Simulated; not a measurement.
Born–Oppenheimer molecular dynamics of CH$_{5}$B (7 atoms, charge 0, multiplicity 1). It starts from a relaxed structure.

These are results of RKS PBE-D4/cc-pVDZ, not measurements.

```yaml
ensemble: NVT, Langevin thermostat
time_step: 0.5 fs
steps_asked: 166
set_temperature: 300 K
friction: 0.005 /fs
temperature_schedule: 41 steps to 300 K, then 125 steps to 900 K
seed: 379021
```

First frame:

```xyz
7
Properties=species:S:1:pos:R:3
B 0.017 0.016 -0.010
H 0.002 -0.043 1.207
C 1.362 0.082 -0.788
H 1.612 -1.006 -0.916
H 1.308 0.492 -1.815
H 2.219 0.514 -0.235
H -1.046 -0.055 -0.602
```

Question: What does the run give?

Answer: All steps were run.

| Item | Value |
| --- | --- |
| steps done | 166 |
| time covered | 83 fs |
| mean temperature over the second half | 208 K |
| spread of the potential energy over the second half | 4.4 meV per atom |
| mean potential energy of the second half above the start | 15.0 meV per atom |

The schedule's set-point averaged 701 K over the second half and the system 208 K, so it lags behind the ramp. A run of 0.083 ps of so small a system gives no equilibrium averages.

Question: What happens to the structure?

Answer: The same pairs are bonded in the first frame and the last. Pairs count as bonded within 1.25 times the sum of covalent radii (0.12 Å more for H–H). Another seed would give other details.

Question: How do temperature and energy run in time?

Answer: 
| time (fs) | T (K) | potential energy less start (eV) |
| --- | --- | --- |
| 0 | 257 | 0.000 |
| 6.5 | 101 | 0.147 |
| 13 | 162 | 0.097 |
| 19.5 | 107 | 0.105 |
| 26 | 184 | 0.073 |
| 32.5 | 173 | 0.101 |
| 39 | 185 | 0.063 |
| 45.5 | 159 | 0.104 |
| 52 | 175 | 0.110 |
| 58.5 | 255 | 0.052 |
| 65 | 191 | 0.105 |
| 71.5 | 260 | 0.065 |
| 78 | 237 | 0.123 |

Run time: 75 s on 1 thread of Intel(R) Xeon(R) 6975P-C (Granite Rapids), with other jobs on the host, peak memory 0.11 GiB.
